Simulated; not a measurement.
Compare A (`C/C=N/C`) with its isomer B (`C=CCN`).

Isolated molecules relaxed with PBE0-D4/def2-TZVP; ΔE leaves out vibrations. CBS: MP2 limit from def2 TZ/QZ plus the TZ coupled-cluster correction, frozen cores. Functionals use def2-TZVPP. B3LYP here is the variant with VWN-RPA as its local correlation; programs differ in this. One conformer a species, not always the lowest.

A:

```xyz
11

C     0.358   -0.498   -1.751
C     0.222   -0.325   -0.280
N    -0.423    0.627    0.233
C    -0.494    0.702    1.668
H     1.414   -0.497   -2.041
H    -0.053   -1.463   -2.063
H    -0.162    0.303   -2.277
H     0.720   -1.080    0.352
H    -1.541    0.680    1.980
H     0.046   -0.109    2.180
H    -0.087    1.661    1.999
```

B:

Z-matrix (Å, degrees):
```
C
C 1 1.493
N 1 1.460 2 110.9
H 1 1.104 2 108.2 3 -124.6
H 1 1.094 2 109.2 3 119.5
C 2 1.324 1 125.0 3 -124.3
H 2 1.090 1 115.8 3 56.6
H 3 1.013 1 110.2 2 -176.0
H 3 1.013 1 110.1 2 -58.7
H 6 1.084 2 121.7 1 -178.7
H 6 1.086 2 121.3 1 1.3
```

Problem. Which is lower in electronic energy at CCSD(T)/CBS, and by how much? (An estimate is asked.)

Solution. The program gave: A, by 5.4 kcal/mol.

Problem. Give E(B) − E(A) in kcal/mol with ωB97M-V, CCSD/def2-TZVPP, LDA (SPW92), PBE-D4, B2PLYP, CCSD(T)/def2-TZVPP, B3LYP-D4. (An estimate is asked.)

Solution. The program gave: ωB97M-V 6.3, CCSD/def2-TZVPP 6.1, LDA (SPW92) 7.8, PBE-D4 8.3, B2PLYP 7.4, CCSD(T)/def2-TZVPP 6.4, B3LYP-D4 7.5. None reverses the order clearly.

Problem. Does the order hold for the free energy at 298.15 K (harmonic terms from PBE0-D4)? (An estimate is asked.)

Solution. Computed: Yes: G(B) − G(A) = +6.1 kcal/mol, for one conformer each.

Largest T1 diagnostic: 0.011.

Leaving LDA and LC-ωPBE aside and taking each functional with its dispersion term where it has one, the values, not all of them listed here, spread over 2.1 kcal/mol, from ωB97M-V to revPBE-D4. At CCSD(T), def2-SVP lies +4.1 kcal/mol from the extrapolated value and def2-TZVPP +1.0 kcal/mol.

Wall times of runs on species here (11 atoms): revPBE-D4/def2-TZVPP single point (2 runs), 1.5 to 2.7 s each; PBE-D4/def2-TZVPP single point (2 runs), 2 to 3.3 s each; CCSD(T)/def2-SVP single point (2 runs), 2.7 to 4.6 s each; B97M-V/def2-TZVPP single point (2 runs), 6 to 12 s each; PBE0-D4/def2-TZVP relaxation (2 runs), 14 to 25 s each; PBE0-D4/def2-TZVP vibrational analysis (2 runs), 86 s to 2.5 min each. They ran on 2 threads of Arm Neoverse V1 (where recorded). Some hosts were shared, and the program was a development build.
